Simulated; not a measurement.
The input, for the program:

```yaml
crystal:
  periodic: [false, false, false]
  atoms:
    - {symbol: Ge, position_ang: [0.000000, 0.013176, 0.296556]}
    - {symbol: N, position_ang: [0.000000, -0.127734, -1.567079]}
    - {symbol: H, position_ang: [0.000000, 1.462996, 0.821916]}
    - {symbol: H, position_ang: [1.257753, -0.722789, 0.783980]}
    - {symbol: H, position_ang: [-1.257753, -0.722789, 0.783980]}
    - {symbol: H, position_ang: [0.000000, 0.808032, -1.985333]}
basis:
  gaussian: {orbitals: cc-pVDZ}
magnetization: {spin_polarized: false, initial_magnetization: 3}
correlation: {method: mp2, frozen_orbitals: {Ge: 0}}
accuracy: high
```

```sh
$ dft run in.yaml --threads 1 --pin off --events-out ev --progress --plain --max-ram 2393MiB
```

**Question.** How does this run end?

**Answer.** Refused. The input was made wrong on purpose (wrong frozen-orbital counts), so the run isn't a sound calculation of what was asked.
```
Error: "frozen_orbitals" has no count for N
```

Cost: the MP2/cc-pVDZ run behind this (6 atoms in its input) lasted 0.06 s of wall time on one thread of AMD EPYC 7R43. The host was shared with other jobs. The program was a development build.
